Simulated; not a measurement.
Two spin states of SiH, each at its own minimum; 2S+1 = 2, 4 were tried, and the measured ground state has 2.

Each state is the lowest solution found for its spin in def2 and cc sets.

Cores are frozen in the correlated methods.

Codes used: unnamed code (Gaussian orbitals).

```csv
level,energy of the multiplicity-4 state above the multiplicity-2 state (eV)
PBE/def2-TZVPP,1.608
PBE0/def2-TZVPP,1.567
wB97X-V/def2-TZVPP,…
CCSD/def2-TZVPP,1.646
CCSD(T)/def2-TZVPP,1.651
```

Problem. Some entries are withheld; supply them.

Solution. 
- wB97X-V/def2-TZVPP, energy of the multiplicity-4 state above the multiplicity-2 state (eV): 1.913

The program is a code for electronic structure.
